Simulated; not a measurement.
**CHAlB⁺, triplet in cc-pVDZ: errors against UCCSDT(Q)**

Geometry: that of the CHAlB, quartet, kept fixed.

```yaml
atoms:
  - { symbol: Al, position_ang: [0.0000, 0.0162, 0.9194] }
  - { symbol: C, position_ang: [0.0000, 0.5650, -0.8751] }
  - { symbol: B, position_ang: [0.0000, -0.8104, -1.1945] }
  - { symbol: H, position_ang: [0.0000, 1.5259, -1.3725] }
```

Basis cc-pVDZ. Only valence electrons are correlated (noble-gas cores frozen), which leaves 10 electrons in 44 orbitals. Prefix R: restricted or restricted open-shell reference; prefix U: unrestricted. Active spaces: frontier = (10e, 10o) about the gap.

Full CI isn't at hand for all of this; UCCSDT(Q) serves as the reference, and is uncertain by the last step of the cluster series or more. The frozen core follows each run's orbitals, which can shift R against U totals by a few meV.

The UHF ⟨S²⟩ is 2.053, the T1 diagnostic (RCCSD) is 0.0328 and the largest doubles amplitude (RCCSD) is 0.085. The T1 diagnostic (UCCSD) is 0.0314.

**Question.** From what is known of these methods and the diagnostics, rank them by the size of their error in total energy against UCCSDT(Q) in cc-pVDZ, smallest first (an estimate: the text doesn't fix the numbers).
A. UCCSD
B. RHF
C. RCCSD(T)
D. RMP2
E. CASSCF (frontier space)

**Answer.** C (1.50 kcal/mol), A (9.16 kcal/mol), D (22.57 kcal/mol), E (91.42 kcal/mol), B (155.42 kcal/mol).

All errors are against UCCSDT(Q) in cc-pVDZ. Within each family the higher level lies nearer, as is usual though not guaranteed.

Timing: 117 timed runs behind this (inputs of 4 atoms) needed 0.66 to 73 s of wall time each (median 4.6 s), on one thread of Intel Xeon at 2.6 GHz. Among them: CCSD(T)/cc-pVDZ (14 runs), 4 to 22 s each; CCSDT(Q)/cc-pVDZ (14 runs), 24 to 73 s each. Launch command: `dft run in.yaml --threads 1 --pin off --events-out ev --progress --plain --max-ram 2393MiB`. The times give a sense of scale, and aren't a controlled comparison. The hosts were shared, and the program was a development build.
